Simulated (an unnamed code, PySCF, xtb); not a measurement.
Bonds broken one at a time in the series ethynyl-X. All species are isolated molecules in the gas phase. Strings in code marks are SMILES. Quantity: homolytic bond dissociation enthalpy at 298 K (no spin–orbit term). Thermal and zero-point terms are GFN2-xTB rigid-rotor harmonic values (xtb). Level 1: PBE-D3(BJ)/def2-TZVP (PySCF). Level 2: frozen-core CCSD(T)/cc-pVTZ // PBE-D3(BJ)/def2-TZVP (unnamed code).

```tsv
case	level 1 (kcal/mol)	level 2 (kcal/mol)
O–C bond of `C#COC`, giving `C#C[O]` and `[CH3]`	45.7	49.7
S–C bond of `C#CSC`, giving `C#C[S]` and `[CH3]`	62.5	63.1
N–C bond of `C#CN(C)C`, giving `C#C[N]C` and `[CH3]`	63.0	67.1
C–C bond of `C#CC(C)C`, giving `C#C[CH]C` and `[CH3]`	72.7	77.3
C–C bond of `C#CCC`, giving `C#C[CH2]` and `[CH3]`	75.4	withheld
```

Task: Fit level 2 = a + b·x to the 4 complete rows by least squares, with x = level 1 in kcal/mol. Give a, b and the rms residual, and predict the withheld value.

Result: Means of the 4 rows: x̄ = 60.975, ȳ = 64.3 kcal/mol. Σ(x − x̄)² = 377.23 and Σ(x − x̄)(y − ȳ) = 379.28, so b = 1.005 and a = ȳ − b·x̄ = 3.02 kcal/mol. The rms residual is 1.59 kcal/mol. At x = 75.4 the line gives 78.8 kcal/mol, outside the range of the fitted rows. The run for C–C bond of `C#CCC`, giving `C#C[CH2]` and `[CH3]` gave 78.3 kcal/mol, so the line is off by 0.5 kcal/mol, within twice the rms residual.

Codes: unnamed code, PySCF, xtb.
